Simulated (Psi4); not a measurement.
**SiHClO (SMILES O[Si]Cl): TPSS/def2-TZVPD (sweep point 4)**

What is the vertical singlet–triplet gap of SiHClO at TPSS/def2-TZVPD (sweep point 4)? Input form: a Python script.

The calculation is run with Psi4 1.11.

## 1. Starting point

SiHClO has 4 atoms, charge 0, and is taken as a singlet. SMILES: `O[Si]Cl`. The coordinates come from a PBE0-D4/def2-TZVP relaxation.

Bond lengths: O1–Si2 1.637 Å, Si2–Cl3 2.110 Å, O1–H4 0.963 Å. Angles: O1–Si2–Cl3 101.3°, Si2–O1–H4 120.4°.

## 2. The energy at TPSS/def2-TZVPD (sweep point 4)

job.py

```python
import psi4

psi4.set_memory('1600 MB')
psi4.set_num_threads(1)
psi4.core.set_output_file('run.log', False)

molecule = psi4.geometry("""
0 1
O     -0.911800     0.450200    -0.308700
Si    -0.434200    -0.789700     0.647000
Cl     1.662300    -0.701000     0.421400
H     -0.260800     0.980400    -0.780000
symmetry c1
""")

psi4.set_options(dict(puream=True, scf_type='pk', dft_radial_points=99, dft_spherical_points=590))

e, wfn = psi4.energy('tpss/def2-TZVPD', return_wfn=True)
print('E =', round(e, 9))
```

Command:

```bash
$ python job.py
```

run.log:

```text
[...]
  Running in c1 symmetry.
[...]
  Nuclear repulsion =  131.427828239508216
[...]
  Multiplicity = 1
[...]
  Nalpha       = 20
  Nbeta        = 20
[...]
    Number of basis functions: 138
[...]
   @RKS iter   1:  -825.42728052850680   -1.33430e-01   6.49050e-03 DIIS/ADIIS
[...]
   @RKS iter   9:  -825.69245248491086   -1.51768e-07   8.95443e-07 DIIS
[...]
    Orbital Energies [Eh]
    ---------------------
    Doubly Occupied:
       1A   -100.987187     2A    -65.729159     3A    -18.922912
       4A     -9.239007     5A     -7.013981     6A     -7.011106
       7A     -7.009622     8A     -5.157683     9A     -3.535293
      10A     -3.532783    11A     -3.527638    12A     -0.972926
      13A     -0.765773    14A     -0.534009    15A     -0.423289
      16A     -0.350131    17A     -0.346478    18A     -0.304028
      19A     -0.296496    20A     -0.246054
[...]
  @RKS Final Energy:  -825.69245248491086
   => Energetics <=
    Nuclear Repulsion Energy =            131.4278282395082158
    One-Electron Energy =               -1402.7904284390610883
    Two-Electron Energy =                 503.8704667301625477
    DFT Exchange-Correlation Energy =     -58.2003190155205203
    Empirical Dispersion Energy =           0.0000000000000000
    VV10 Nonlocal Energy =                  0.0000000000000000
    Total Energy =                       -825.6924524849108593
[...]
 Multipole Moments:
 ------------------------------------------------------------------------------------
     Multipole            Electronic (a.u.)      Nuclear  (a.u.)        Total (a.u.)
 ------------------------------------------------------------------------------------
 L = 1.  Multiply by 2.5417464519 to convert [e a0] to [Debye]
 Dipole X            :          1.7313473           -1.7990066           -0.0676593
 Dipole Y            :         -1.2738472            1.5691346            0.2952874
 Dipole Z            :          0.8901710           -1.1208639           -0.2306929
 Magnitude           :                                                    0.3807777
[...]
```

Standard output:

```text
E = -825.692452485
```

Run time: 21 s. Hardware: 1 thread of Intel Xeon 6975P-C (Granite Rapids), shared host; peak memory 1 GiB.

## 3. The triplet at the same level

job.py

```python
import psi4

psi4.set_memory(1600000000)
psi4.set_num_threads(1)
psi4.set_output_file('run.log', False)

geom = psi4.geometry("""
0 3
O     -0.911800     0.450200    -0.308700
Si    -0.434200    -0.789700     0.647000
Cl     1.662300    -0.701000     0.421400
H     -0.260800     0.980400    -0.780000
units angstrom
symmetry c1
""")

options = {'basis': 'def2-TZVPD', 'reference': 'uks', 'puream': True, 'scf_type': 'pk', 'dft_radial_points': 99, 'dft_spherical_points': 590, 'maxiter': 150}
psi4.set_options(options)

result = psi4.energy("TPSS", molecule=geom)
print('E =', round(result, 9))
```

Command:

```bash
$ python job.py
```

run.log:

```text
[...]
  Running in c1 symmetry.
[...]
  Nuclear repulsion =  131.427828239508216
[...]
  Multiplicity = 3
[...]
  Nalpha       = 21
  Nbeta        = 19
[...]
    Number of basis functions: 138
[...]
   @UKS iter   1:  -825.31554353998115   -2.16934e-02   6.50687e-03 ADIIS/DIIS
[...]
   @UKS iter  10:  -825.58994995256990   -1.41558e-07   9.86544e-07 DIIS
[...]
   @S^2 Observed:                2.002529017E+00
[...]
    Orbital Energies [Eh]
    ---------------------
    Alpha Occupied:
       1A   -101.002321     2A    -65.748328     3A    -18.913143
       4A     -9.252550     5A     -7.030968     6A     -7.022998
       7A     -7.022714     8A     -5.177263     9A     -3.554546
      10A     -3.551553    11A     -3.551233    12A     -0.967474
      13A     -0.777086    14A     -0.538277    15A     -0.434300
      16A     -0.354260    17A     -0.345154    18A     -0.307082
      19A     -0.306674    20A     -0.292151    21A     -0.143568
    Alpha Virtual:
      22A     -0.051013    23A     -0.022759    24A      0.004334
      25A      0.021411    26A      0.037681    27A      0.039014
[...]
  @UKS Final Energy:  -825.58994995256990
   => Energetics <=
    Nuclear Repulsion Energy =            131.4278282395082158
    One-Electron Energy =               -1402.3800934564942509
    Two-Electron Energy =                 503.5840252848503269
    DFT Exchange-Correlation Energy =     -58.2217100204342159
    Empirical Dispersion Energy =           0.0000000000000000
    VV10 Nonlocal Energy =                  0.0000000000000000
    Total Energy =                       -825.5899499525698957
[...]
 Multipole Moments:
 ------------------------------------------------------------------------------------
     Multipole            Electronic (a.u.)      Nuclear  (a.u.)        Total (a.u.)
 ------------------------------------------------------------------------------------
 L = 1.  Multiply by 2.5417464519 to convert [e a0] to [Debye]
 Dipole X            :          1.6838609           -1.7990066           -0.1151457
 Dipole Y            :         -1.4324679            1.5691346            0.1366667
 Dipole Z            :          1.0203561           -1.1208639           -0.1005078
 Magnitude           :                                                    0.2050320
[...]
```

The script printed:

```text
E = -825.589949953
```

Run time: 33 s. Hardware: 1 thread of Intel Xeon 6975P-C (Granite Rapids), shared host; peak memory 1 GiB.

## 4. Outcome

At TPSS/def2-TZVPD (sweep point 4):

| quantity | value |
| --- | --- |
| singlet: total energy | -825.69245 Eh |
| singlet: dipole moment | 0.97 D |
| singlet: HOMO energy | -6.70 eV |
| singlet: LUMO energy | -2.85 eV |
| singlet: HOMO–LUMO gap | 3.84 eV |
| triplet: total energy | -825.58995 Eh |
| triplet: dipole moment | 0.52 D |
| triplet: HOMO energy (highest over α and β) | -3.91 eV |
| triplet: ⟨S²⟩ | 2.003 |
| vertical energy of the triplet above the singlet | 2.789 eV |

In words: At this shape the triplet lies 2.79 eV (269 kJ/mol) above the singlet.
